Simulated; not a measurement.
Molecular dynamics of CH₅B

Input:

```yaml
crystal:
  periodic: [false, false, false]
  atoms:
    - { symbol: B, position_ang: [0.233211, -0.039641, -0.543012] }
    - { symbol: C, position_ang: [0.944964, -0.045758, 1.435317] }
    - { symbol: H, position_ang: [0.128258, -0.597472, 1.903106] }
    - { symbol: H, position_ang: [1.91108, -0.438433, 1.767625] }
    - { symbol: H, position_ang: [0.878629, 1.024157, 1.638037] }
    - { symbol: H, position_ang: [1.246373, -0.39188, 0.173145] }
    - { symbol: H, position_ang: [-0.744014, 0.489027, -0.078917] }
basis:
  gaussian: { orbitals: "6-31G*" }
hamiltonian:
  xc: pbe0
md:
  timestep: 0.5
  n_steps: 200
  ensemble: nve
  temperature: 100.0
  initial_velocities: maxwell_boltzmann
  seed: 8906
```

Launched with:

```bash
$ dft run input.yaml --threads 1 --pin off --max-ram 2048MiB --backend cpu --events-out ev --progress --plain --runs-dir out
```

It starts at the highest image of a converged band. Of that band: Neighbouring images differ by up to 2.3 eV, so the band resolves the path poorly. A vibrational analysis at the climbing image gives one clearly imaginary mode, 995i cm⁻¹: a first-order saddle point.

Output, in part (one step line in 3, the closing report, with atoms numbered from 0):

```
md step     0: t =     0.00 fs  T =   100.0 K  F+E_penalty+E_count = -1787.31835899 eV  E_kin = 0.064630 eV  conserved = -1787.25372899 eV  (21 SCF iters)
md step     3: t =     1.50 fs  T =    77.0 K  F+E_penalty+E_count = -1787.30320863 eV  E_kin = 0.049734 eV  conserved = -1787.25347510 eV  (21 SCF iters)
md step     6: t =     3.00 fs  T =    49.0 K  F+E_penalty+E_count = -1787.28499690 eV  E_kin = 0.031691 eV  conserved = -1787.25330550 eV  (21 SCF iters)
md step     9: t =     4.50 fs  T =    47.5 K  F+E_penalty+E_count = -1787.28419586 eV  E_kin = 0.030684 eV  conserved = -1787.25351234 eV  (21 SCF iters)
md step    12: t =     6.00 fs  T =    39.0 K  F+E_penalty+E_count = -1787.27875560 eV  E_kin = 0.025220 eV  conserved = -1787.25353590 eV  (21 SCF iters)
md step    15: t =     7.50 fs  T =    21.6 K  F+E_penalty+E_count = -1787.26724911 eV  E_kin = 0.013971 eV  conserved = -1787.25327788 eV  (21 SCF iters)
md step    18: t =     9.00 fs  T =    37.3 K  F+E_penalty+E_count = -1787.27751534 eV  E_kin = 0.024111 eV  conserved = -1787.25340436 eV  (21 SCF iters)
md step    21: t =    10.50 fs  T =    64.8 K  F+E_penalty+E_count = -1787.29550847 eV  E_kin = 0.041878 eV  conserved = -1787.25363053 eV  (21 SCF iters)
md step    24: t =    12.00 fs  T =    64.0 K  F+E_penalty+E_count = -1787.29485671 eV  E_kin = 0.041374 eV  conserved = -1787.25348274 eV  (21 SCF iters)
md step    27: t =    13.50 fs  T =    57.4 K  F+E_penalty+E_count = -1787.29051640 eV  E_kin = 0.037119 eV  conserved = -1787.25339771 eV  (21 SCF iters)
md step    30: t =    15.00 fs  T =    60.2 K  F+E_penalty+E_count = -1787.29246733 eV  E_kin = 0.038912 eV  conserved = -1787.25355565 eV  (21 SCF iters)
md step    33: t =    16.50 fs  T =    47.8 K  F+E_penalty+E_count = -1787.28437493 eV  E_kin = 0.030868 eV  conserved = -1787.25350654 eV  (21 SCF iters)
md step    36: t =    18.00 fs  T =    31.1 K  F+E_penalty+E_count = -1787.27338377 eV  E_kin = 0.020079 eV  conserved = -1787.25330519 eV  (21 SCF iters)
md step    39: t =    19.50 fs  T =    41.9 K  F+E_penalty+E_count = -1787.28058830 eV  E_kin = 0.027093 eV  conserved = -1787.25349501 eV  (21 SCF iters)
md step    42: t =    21.00 fs  T =    49.9 K  F+E_penalty+E_count = -1787.28583615 eV  E_kin = 0.032259 eV  conserved = -1787.25357682 eV  (21 SCF iters)
md step    45: t =    22.50 fs  T =    40.4 K  F+E_penalty+E_count = -1787.27946400 eV  E_kin = 0.026114 eV  conserved = -1787.25335048 eV  (21 SCF iters)
md step    48: t =    24.00 fs  T =    49.8 K  F+E_penalty+E_count = -1787.28559487 eV  E_kin = 0.032196 eV  conserved = -1787.25339853 eV  (21 SCF iters)
md step    51: t =    25.50 fs  T =    70.1 K  F+E_penalty+E_count = -1787.29888526 eV  E_kin = 0.045281 eV  conserved = -1787.25360415 eV  (23 SCF iters)
md step    54: t =    27.00 fs  T =    68.6 K  F+E_penalty+E_count = -1787.29770729 eV  E_kin = 0.044307 eV  conserved = -1787.25340007 eV  (22 SCF iters)
md step    57: t =    28.50 fs  T =    83.4 K  F+E_penalty+E_count = -1787.30700900 eV  E_kin = 0.053870 eV  conserved = -1787.25313868 eV  (22 SCF iters)
md step    60: t =    30.00 fs  T =   161.0 K  F+E_penalty+E_count = -1787.35734501 eV  E_kin = 0.104056 eV  conserved = -1787.25328864 eV  (24 SCF iters)
md step    63: t =    31.50 fs  T =   284.3 K  F+E_penalty+E_count = -1787.43686574 eV  E_kin = 0.183742 eV  conserved = -1787.25312393 eV  (23 SCF iters)
md step    66: t =    33.00 fs  T =   492.7 K  F+E_penalty+E_count = -1787.57088652 eV  E_kin = 0.318417 eV  conserved = -1787.25246957 eV  (23 SCF iters)
md step    69: t =    34.50 fs  T =   919.1 K  F+E_penalty+E_count = -1787.84602548 eV  E_kin = 0.594002 eV  conserved = -1787.25202348 eV  (23 SCF iters)
md step    72: t =    36.00 fs  T =  1670.4 K  F+E_penalty+E_count = -1788.33174657 eV  E_kin = 1.079611 eV  conserved = -1787.25213600 eV  (22 SCF iters)
md step    75: t =    37.50 fs  T =  2760.6 K  F+E_penalty+E_count = -1789.03738633 eV  E_kin = 1.784157 eV  conserved = -1787.25322974 eV  (22 SCF iters)
md step    78: t =    39.00 fs  T =  4039.8 K  F+E_penalty+E_count = -1789.86712440 eV  E_kin = 2.610950 eV  conserved = -1787.25617445 eV  (22 SCF iters)
md step    81: t =    40.50 fs  T =  5065.7 K  F+E_penalty+E_count = -1790.53338273 eV  E_kin = 3.273940 eV  conserved = -1787.25944260 eV  (21 SCF iters)
md step    84: t =    42.00 fs  T =  5343.7 K  F+E_penalty+E_count = -1790.71346114 eV  E_kin = 3.453619 eV  conserved = -1787.25984242 eV  (21 SCF iters)
md step    87: t =    43.50 fs  T =  4828.8 K  F+E_penalty+E_count = -1790.37897112 eV  E_kin = 3.120829 eV  conserved = -1787.25814194 eV  (21 SCF iters)
md step    90: t =    45.00 fs  T =  3852.7 K  F+E_penalty+E_count = -1789.74669811 eV  E_kin = 2.489996 eV  conserved = -1787.25670178 eV  (22 SCF iters)
md step    93: t =    46.50 fs  T =  2746.7 K  F+E_penalty+E_count = -1789.03072546 eV  E_kin = 1.775172 eV  conserved = -1787.25555351 eV  (23 SCF iters)
md step    96: t =    48.00 fs  T =  1817.9 K  F+E_penalty+E_count = -1788.42869128 eV  E_kin = 1.174904 eV  conserved = -1787.25378721 eV  (23 SCF iters)
md step    99: t =    49.50 fs  T =  1472.8 K  F+E_penalty+E_count = -1788.20432086 eV  E_kin = 0.951864 eV  conserved = -1787.25245681 eV  (23 SCF iters)
md step   102: t =    51.00 fs  T =  2080.5 K  F+E_penalty+E_count = -1788.59712048 eV  E_kin = 1.344629 eV  conserved = -1787.25249174 eV  (23 SCF iters)
md step   105: t =    52.50 fs  T =  3506.6 K  F+E_penalty+E_count = -1789.53164379 eV  E_kin = 2.266340 eV  conserved = -1787.26530333 eV  (22 SCF iters)
md step   108: t =    54.00 fs  T =  4353.3 K  F+E_penalty+E_count = -1790.06692182 eV  E_kin = 2.813532 eV  conserved = -1787.25338987 eV  (22 SCF iters)
md step   111: t =    55.50 fs  T =  5590.0 K  F+E_penalty+E_count = -1790.88450152 eV  E_kin = 3.612785 eV  conserved = -1787.27171627 eV  (21 SCF iters)
md step   114: t =    57.00 fs  T =  5042.8 K  F+E_penalty+E_count = -1790.52133768 eV  E_kin = 3.259134 eV  conserved = -1787.26220344 eV  (21 SCF iters)
md step   117: t =    58.50 fs  T =  3256.7 K  F+E_penalty+E_count = -1789.35846913 eV  E_kin = 2.104837 eV  conserved = -1787.25363185 eV  (22 SCF iters)
md step   120: t =    60.00 fs  T =  1834.6 K  F+E_penalty+E_count = -1788.43723378 eV  E_kin = 1.185731 eV  conserved = -1787.25150229 eV  (23 SCF iters)
md step   123: t =    61.50 fs  T =  1262.0 K  F+E_penalty+E_count = -1788.06720728 eV  E_kin = 0.815618 eV  conserved = -1787.25158964 eV  (23 SCF iters)
md step   126: t =    63.00 fs  T =  1505.3 K  F+E_penalty+E_count = -1788.22734519 eV  E_kin = 0.972879 eV  conserved = -1787.25446663 eV  (24 SCF iters)
md step   129: t =    64.50 fs  T =  2012.0 K  F+E_penalty+E_count = -1788.55949263 eV  E_kin = 1.300382 eV  conserved = -1787.25911043 eV  (23 SCF iters)
md step   132: t =    66.00 fs  T =  2557.0 K  F+E_penalty+E_count = -1788.89996270 eV  E_kin = 1.652559 eV  conserved = -1787.24740408 eV  (23 SCF iters)
md step   135: t =    67.50 fs  T =  4533.5 K  F+E_penalty+E_count = -1790.20836759 eV  E_kin = 2.929973 eV  conserved = -1787.27839479 eV  (22 SCF iters)
md step   138: t =    69.00 fs  T =  3557.4 K  F+E_penalty+E_count = -1789.56512873 eV  E_kin = 2.299155 eV  conserved = -1787.26597326 eV  (22 SCF iters)
md step   141: t =    70.50 fs  T =  3819.1 K  F+E_penalty+E_count = -1789.73850140 eV  E_kin = 2.468307 eV  conserved = -1787.27019487 eV  (21 SCF iters)
md step   144: t =    72.00 fs  T =  5185.5 K  F+E_penalty+E_count = -1790.62345917 eV  E_kin = 3.351406 eV  conserved = -1787.27205315 eV  (21 SCF iters)
md step   147: t =    73.50 fs  T =  3778.8 K  F+E_penalty+E_count = -1789.69588950 eV  E_kin = 2.442271 eV  conserved = -1787.25361888 eV  (21 SCF iters)
md step   150: t =    75.00 fs  T =  2628.2 K  F+E_penalty+E_count = -1788.94989180 eV  E_kin = 1.698633 eV  conserved = -1787.25125870 eV  (22 SCF iters)
md step   153: t =    76.50 fs  T =  2350.7 K  F+E_penalty+E_count = -1788.77264812 eV  E_kin = 1.519272 eV  conserved = -1787.25337656 eV  (23 SCF iters)
md step   156: t =    78.00 fs  T =  2457.4 K  F+E_penalty+E_count = -1788.84983958 eV  E_kin = 1.588234 eV  conserved = -1787.26160572 eV  (23 SCF iters)
md step   159: t =    79.50 fs  T =  1654.2 K  F+E_penalty+E_count = -1788.32752216 eV  E_kin = 1.069120 eV  conserved = -1787.25840244 eV  (23 SCF iters)
md step   162: t =    81.00 fs  T =  1501.5 K  F+E_penalty+E_count = -1788.21661524 eV  E_kin = 0.970417 eV  conserved = -1787.24619819 eV  (24 SCF iters)
md step   165: t =    82.50 fs  T =  3483.8 K  F+E_penalty+E_count = -1789.51487609 eV  E_kin = 2.251582 eV  conserved = -1787.26329368 eV  (22 SCF iters)
md step   168: t =    84.00 fs  T =  4630.4 K  F+E_penalty+E_count = -1790.25660534 eV  E_kin = 2.992621 eV  conserved = -1787.26398389 eV  (22 SCF iters)
md step   171: t =    85.50 fs  T =  3969.3 K  F+E_penalty+E_count = -1789.84135639 eV  E_kin = 2.565386 eV  conserved = -1787.27597006 eV  (22 SCF iters)
md step   174: t =    87.00 fs  T =  2289.7 K  F+E_penalty+E_count = -1788.71421404 eV  E_kin = 1.479835 eV  conserved = -1787.23437897 eV  (22 SCF iters)
md step   177: t =    88.50 fs  T =  3939.0 K  F+E_penalty+E_count = -1789.81963537 eV  E_kin = 2.545778 eV  conserved = -1787.27385776 eV  (22 SCF iters)
md step   180: t =    90.00 fs  T =  3887.6 K  F+E_penalty+E_count = -1789.77000595 eV  E_kin = 2.512587 eV  conserved = -1787.25741890 eV  (22 SCF iters)
md step   183: t =    91.50 fs  T =  3301.2 K  F+E_penalty+E_count = -1789.39143690 eV  E_kin = 2.133546 eV  conserved = -1787.25789055 eV  (22 SCF iters)
md step   186: t =    93.00 fs  T =  2277.7 K  F+E_penalty+E_count = -1788.73519825 eV  E_kin = 1.472090 eV  conserved = -1787.26310823 eV  (22 SCF iters)
md step   189: t =    94.50 fs  T =   991.1 K  F+E_penalty+E_count = -1787.88297560 eV  E_kin = 0.640542 eV  conserved = -1787.24243404 eV  (23 SCF iters)
md step   192: t =    96.00 fs  T =  2152.4 K  F+E_penalty+E_count = -1788.65330853 eV  E_kin = 1.391087 eV  conserved = -1787.26222145 eV  (22 SCF iters)
md step   195: t =    97.50 fs  T =  3258.2 K  F+E_penalty+E_count = -1789.36319871 eV  E_kin = 2.105784 eV  conserved = -1787.25741481 eV  (22 SCF iters)
md step   198: t =    99.00 fs  T =  4051.6 K  F+E_penalty+E_count = -1789.87325302 eV  E_kin = 2.618574 eV  conserved = -1787.25467866 eV  (22 SCF iters)
md step   200: t =   100.00 fs  T =  4688.9 K  F+E_penalty+E_count = -1790.29060435 eV  E_kin = 3.030429 eV  conserved = -1787.26017512 eV  (21 SCF iters)
Total energy: -1790.29062012 eV, -65.7919667870 hartree
Atom 0 at     0.386543    -0.015968    -0.220809 Å, force    -0.159354    -0.826207    -0.944580 eV/Å
Atom 1 at     0.829259    -0.065458     1.283441 Å, force    -1.808058     1.737443     1.469157 eV/Å
Atom 2 at    -0.040242    -0.191888     1.957938 Å, force     0.281423    -0.555525    -0.111114 eV/Å
Atom 3 at     1.679627    -0.570028     1.713456 Å, force     0.442678    -1.051101    -0.573489 eV/Å
Atom 4 at     1.130516     0.952350     1.649517 Å, force    -0.193546     0.091088    -0.914063 eV/Å
Atom 5 at     1.469861     0.040938    -0.977286 Å, force    -2.315888     0.035326     0.419737 eV/Å
Atom 6 at    -1.085096    -0.165103    -0.586298 Å, force     3.752744     0.568976     0.654353 eV/Å
Dipole moment:     0.091032     0.066132     0.211990 e Å
```

All steps were run. Fragments with unpaired electrons part while the orbitals are held closed-shell, so from then on the energies and the motion are artefacts of the method.

Between its relaxed ends the band would form C2–H6 and break B1–C2, B1–H6. These pairs go: C2–H6 1.34 → 2.35 Å, B1–C2 2.10 → 1.57 Å, B1–H6 1.29 → 1.32 Å. In the last frame they stand as before the step (other bonds may differ from the relaxed reactants and products). These pairs come and go: their bonding changes 9 times, last at 100 of 100 fs, so the outcome isn't settled. Also parted: B1–H7 1.20 → 1.52 Å. It ends as CH4B + H. Pairs count as bonded within 1.25 times the sum of covalent radii (0.12 Å more for H–H).

Last frame:

```xyz
7
Properties=species:S:1:pos:R:3
B 0.387 -0.016 -0.221
C 0.829 -0.066 1.283
H -0.040 -0.192 1.958
H 1.680 -0.570 1.714
H 1.131 0.952 1.649
H 1.470 0.041 -0.977
H -1.085 -0.165 -0.586
```

The run took 2.6 min on 1 thread of Arm Neoverse V1, with other jobs on the host, peak memory 0.079 GiB.
